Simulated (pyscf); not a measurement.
One four-centre exchange on the singlet surface with elements of a group swapped. ωB97M-D3(BJ)/def2-TZVP, kcal/mol, from the separated reactants. Optimised with ωB97X-D3(BJ)/def2-SVP in PySCF.

```csv
step,barrier,reaction energy,imaginary mode (i cm⁻¹)
O=WH(F)(F)–F + HF -> O=W(F)(F)(F)–F + H₂,11.2,-26.8,1023
O=MoH(F)(F)–F + HF -> O=Mo(F)(F)(F)–F + H₂,?,?,1086
```

Question: What belongs in the gaps?

Answer: 
- O=MoH(F)(F)–F + HF -> O=Mo(F)(F)(F)–F + H₂, barrier: 16.8
- O=MoH(F)(F)–F + HF -> O=Mo(F)(F)(F)–F + H₂, reaction energy: -21.0

Row 1: On the reactant side the descent ends in a bound adduct, 8.1 kcal/mol under the separated species and 17.3 kcal/mol under the saddle at ωB97X-D3(BJ)/def2-TZVP. Row 2: On the reactant side the descent ends in a complex, 6.4 kcal/mol under the separated species and 21.4 kcal/mol under the saddle at ωB97X-D3(BJ)/def2-TZVP. Each row is the saddle that its search found. Elements past Kr carry the def2 core potentials, without spin-orbit coupling.
